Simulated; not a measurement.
Reaction: C3H4 (SMILES C1CC=1) → C3H3 (SMILES C1[CH]C=1, doublet) + H (doublet) (the C-H bond breaks)
Each species at its own B3LYP-D3(BJ)/def2-TZVP minimum.

Property: bond dissociation energy (electronic), in kcal/mol. UHF or UKS for unpaired electrons; spin-orbit terms are left out. CBS(X,Y): correlation extrapolated as X^-3, Hartree-Fock from the larger set (Q,5: extrapolated as (X+1)exp(-9√X)). A bracket is a step between two methods taken in the basis named. Functionals run without relativity, which enters their differences from the coupled-cluster value. '+ core + X2C': CCSD(T) terms for core correlation (cc-pwCVTZ) and scalar relativity (cc-pVTZ-DK). For partners of very few electrons the exact lower level stands in for a higher one.

CCSD(T)/CBS(cc-pVQZ,cc-pV5Z) + [CCSDT(Q) - CCSD(T)]/cc-pVDZ + core + X2C gives 107.1 kcal/mol.

Q: What does PBE/def2-TZVPD give here, and how do the other levels compare?

A: PBE gives 102.4 kcal/mol, 4.7 kcal/mol below it. Differences of the others: B3LYP/def2-TZVPD -3.1; PBE0/def2-TZVPD -4.6; CCSD(T)/CBS(cc-pVQZ,cc-pV5Z) + core + X2C 0.1 kcal/mol. PBE and PBE0 are practically level here.
